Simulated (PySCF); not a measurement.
# BH2O (SMILES B[O]): FCI/STO-3G

Aim: the vertical doublet–quartet gap of BH2O at FCI/STO-3G, from 2 runs. Input form: a Python script.

The results are computed with PySCF 2.14.0.

9 further runs of the same task are left out: 1 that didn't finish, 8 set aside as unsound or not needed.

## (1) The molecule

BH2O has 4 atoms, charge 0, and is taken as a doublet. SMILES: `B[O]`. The shape is that of a PBE0-D4/def2-TZVP optimisation.

Bond lengths: B1–O2 1.281 Å, B1–H3 1.211 Å, B1–H4 1.211 Å. Angles: O2–B1–H3 119.9°, O2–B1–H4 119.9°, H3–B1–H4 120.2°.

## (2) A single-point energy at FCI/STO-3G

Contents of calc.py:

```python
# B[O]
from pyscf import gto, scf, mcscf

mol = gto.Mole()
mol.atom = [
    ('B', (-0.001100, -0.010300, -0.015100)),
    ('O', (1.025300, -0.340800, 0.676900)),
    ('H', (-1.052600, -0.587700, 0.151600)),
    ('H', (0.083900, 0.878500, -0.833600)),
]
mol.basis = 'sto-3g'
mol.max_memory = 1860
mol.verbose = 3
mol.spin = 1
mol.charge = 0
mol.build()

calc0 = scf.ROHF(mol)
calc0.conv_tol = 1e-10
calc0.kernel()
if not calc0.converged:
    calc0 = calc0.newton().run(calc0.mo_coeff, calc0.mo_occ)

cas = mcscf.CASCI(calc0, calc0.mo_coeff.shape[-1] - 2, (mol.nelec[0] - 2, mol.nelec[1] - 2))  # full CI above the frozen core
cas.fix_spin_(ss=0.75)
cas.kernel()
e_final = cas.e_tot
print('E = %.10f Eh' % e_final)
```

The run is started by

```sh
$ OMP_NUM_THREADS=1 python calc.py
```

The log of the run:

```text
converged SCF energy = -99.3825734653729
CASCI E = -99.4805340529850  E(CI) = -32.5563885087993  S^2 = 0.7500000
E = -99.4805340530 Eh
```

Run time: 1.4 s. Hardware: 1 thread of Arm Neoverse V1, shared host; peak memory 0.13 GiB.

## (3) The quartet

Contents of geometry.xyz:

```xyz
4
BH2O
B     -0.001100    -0.010300    -0.015100
O      1.025300    -0.340800     0.676900
H     -1.052600    -0.587700     0.151600
H      0.083900     0.878500    -0.833600
```

Contents of input.py:

```python
from pyscf import gto, mcscf

system = gto.Mole()
system.atom = 'geometry.xyz'
system.basis = 'sto-3g'
system.verbose = 4
system.charge = 0
system.max_memory = 1860
system.spin = 3
system.build()

mf = system.ROHF()
mf.conv_tol = 1e-10
mf.kernel()
if not mf.converged:
    mf = mf.newton().run(mf.mo_coeff, mf.mo_occ)

cas = mcscf.CASCI(mf, mf.mo_coeff.shape[-1] - 2, (system.nelec[0] - 2, system.nelec[1] - 2))  # full CI above the frozen core
cas.fix_spin_(ss=3.75)
cas.kernel()
energy = cas.e_tot
print(f'total energy: {energy:.8f} hartree')
```

The run is started by

```sh
$ OMP_NUM_THREADS=1 python input.py
```

The log of the run:

```text
PySCF version 2.14.0

[INPUT] num. atoms = 4
[INPUT] num. electrons = 15
[INPUT] charge = 0
[INPUT] spin (= nelec alpha-beta = 2S) = 3
[INPUT] symmetry False subgroup None
[INPUT] Mole.unit = angstrom
[INPUT] Symbol           X                Y                Z      unit          X                Y                Z       unit  Magmom
[INPUT]  1 B     -0.001100000000  -0.010300000000  -0.015100000000 AA   -0.002078698737  -0.019464179083  -0.028534864481 Bohr   0.0
[INPUT]  2 O      1.025300000000  -0.340800000000   0.676900000000 AA    1.937536195517  -0.644018663252   1.279155613718 Bohr   0.0
[INPUT]  3 H     -1.052600000000  -0.587700000000   0.151600000000 AA   -1.989125718717  -1.110592043407   0.286482480484 Bohr   0.0
[INPUT]  4 H      0.083900000000   0.878500000000  -0.833600000000 AA    0.158548021851   1.660124400430  -1.575275697437 Bohr   0.0

nuclear repulsion = 25.0661859269787
number of shells = 8
number of NR pGTOs = 36
number of NR cGTOs = 12
basis = sto-3g
ecp = {}

******** <class 'pyscf.scf.rohf.ROHF'> ********
method = ROHF
initial guess = minao
damping factor = 0
level_shift factor = 0
DIIS = <class 'pyscf.scf.diis.CDIIS'>
diis_start_cycle = 1
diis_space = 8
diis_damp = 0
SCF conv_tol = 1e-10
SCF conv_tol_grad = None
SCF max_cycles = 50
direct_scf = True
direct_scf_tol = 1e-13
num. doubly occ = 6  num. singly occ = 3
Set gradient conv threshold to 1e-05
init E= -99.2322443118515
  HOMO = 0.207895302957734  LUMO = 0.550391783175834  gap/eV = 9.31980
cycle= 1 E= -99.0898509053285  delta_E= 0.142  |g|= 0.178  |ddm|= 1.97
  HOMO = 0.180587033149772  LUMO = 0.681577358666897  gap/eV = 13.63264
cycle= 2 E= -99.1149479461911  delta_E= -0.0251  |g|= 0.0925  |ddm|= 0.28
  HOMO = 0.168498542659547  LUMO = 0.70728267883016  gap/eV = 14.66106
cycle= 3 E= -99.1222099993716  delta_E= -0.00726  |g|= 0.0497  |ddm|= 0.132
  HOMO = 0.166256508044748  LUMO = 0.715446989286147  gap/eV = 14.94423
cycle= 4 E= -99.1287685154755  delta_E= -0.00656  |g|= 0.0411  |ddm|= 0.179
  HOMO = 0.166703087654694  LUMO = 0.724970934880445  gap/eV = 15.19124
cycle= 5 E= -99.1303917182982  delta_E= -0.00162  |g|= 0.0156  |ddm|= 0.169
  HOMO = 0.164802088649947  LUMO = 0.723045357012685  gap/eV = 15.19057
cycle= 6 E= -99.1304131246664  delta_E= -2.14e-05  |g|= 0.00994  |ddm|= 0.0829
  HOMO = 0.164921072138999  LUMO = 0.7239355605253  gap/eV = 15.21156
cycle= 7 E= -99.1306502951667  delta_E= -0.000237  |g|= 0.00312  |ddm|= 0.0578
  HOMO = 0.164831193833949  LUMO = 0.723597504943879  gap/eV = 15.20481
cycle= 8 E= -99.1306757245218  delta_E= -2.54e-05  |g|= 0.000635  |ddm|= 0.0169
  HOMO = 0.164839207250782  LUMO = 0.723660356752292  gap/eV = 15.20630
cycle= 9 E= -99.130676956664  delta_E= -1.23e-06  |g|= 4.23e-05  |ddm|= 0.0032
  HOMO = 0.164839466858566  LUMO = 0.723657377754559  gap/eV = 15.20621
cycle= 10 E= -99.1306769609717  delta_E= -4.31e-09  |g|= 3.9e-06  |ddm|= 0.000189
  HOMO = 0.164839710964802  LUMO = 0.723657587579205  gap/eV = 15.20621
cycle= 11 E= -99.1306769609999  delta_E= -2.82e-11  |g|= 1.21e-06  |ddm|= 9.28e-06
  HOMO = 0.164839737596221  LUMO = 0.723657524910432  gap/eV = 15.20621
Extra cycle  E= -99.1306769610034  delta_E= -3.41e-12  |g|= 1.37e-06  |ddm|= 4.8e-06
converged SCF energy = -99.1306769610034

******** <class 'pyscf.mcscf.casci.CASCI'> ********
CAS (7e+4e, 10o), ncore = 2, nvir = 0
natorb = False
canonicalization = True
sorting_mo_energy = False
******** <class 'pyscf.fci.addons.SpinPenaltyFCISolver'> ********
max. cycles = 200
conv_tol = 1e-08
davidson only = True
linear dependence = 1e-12
level shift = 0.001
max iter space = 12
nroots = 1
pspace_size = 400
spin = None
Density matrix diagonal elements [1.99284321 1.98702844 1.96664148 1.95411837 1.00535143 1.02170454
 0.99497742 0.03446007 0.01838899 0.02448606]
CASCI converged
CASCI E = -99.2005798031018  E(CI) = -32.2763164234525  S^2 = 3.7500000
total energy: -99.20057980 hartree
```

Wall time 1.1 s (1 thread of Arm Neoverse V1, shared host); peak memory 0.12 GiB.

## (4) Outcome

Level: FCI/STO-3G, 2 core orbitals frozen.

| quantity | value |
| --- | --- |
| doublet: total energy | -99.48053 Eh |
| doublet: dipole moment (Hartree–Fock density) | 0.22 D |
| doublet: correlation energy (2 core orbitals frozen) | -98.0 mEh |
| quartet: total energy | -99.20058 Eh |
| quartet: dipole moment (Hartree–Fock density) | 2.28 D |
| quartet: correlation energy (2 core orbitals frozen) | -69.9 mEh |
| vertical energy of the quartet above the doublet | 7.618 eV |

At this shape the quartet lies 7.62 eV (176 kcal/mol) above the doublet. In a minimal basis such a difference can be off by several eV, whatever the method. Mulliken charges (doublet) of the mean-field density run from -0.14 on O2 to +0.24 on B1; they depend strongly on the basis.
